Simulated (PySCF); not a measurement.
Worked example for `c1cn[nH]n1` (C2H3N3): proton affinity at atom N3

Numbering: `[cH:1]1[cH:2][n:3][nH:4][n:5]1`

Energies: ωB97X-D3(BJ)/def2-TZVP (PySCF, density fitting, integration grid level 2) on PBE0-D3(BJ)/def2-SVP structures. ωB97X-D3(BJ) is ωB97X-V with D3(BJ) in place of VV10. Zero-point and thermal terms (298.15 K, 1 bar) come from unscaled PBE0-D3(BJ)/def2-SVP harmonic frequencies, with soft modes damped to free rotors in the entropy.

Step: `c1c[nH+][nH]n1` → `c1cn[nH]n1` + H⁺.

```tsv
species	charge	multiplicity	E / Eh
c1c[nH+][nH]n1	1	1	-242.735173
c1cn[nH]n1	0	1	-242.405504
```

Thermal terms, products less reactant: Δ(H − E) = -27.11 kJ/mol, Δ(G − E) = -56.98 kJ/mol (the bare proton has no electronic energy, H = 5/2 RT). 1 Eh = 2625.50 kJ/mol.

Problem. What are ΔE, ΔH and ΔG of this step?

Solution. ΔE = 0.329669 Eh = 865.55 kJ/mol; ΔH = 838.4 kJ/mol; ΔG = 808.6 kJ/mol, all in the gas phase at 298.15 K and 1 bar. The digits show the arithmetic; the method itself can be off by 10 kJ/mol or more.

Timing: 3 timed runs behind this (inputs of 8 to 9 atoms) took 6.7 s to 7.8 min of wall time each, on one thread of Arm Neoverse V2. The hosts were shared, so the times are rough.
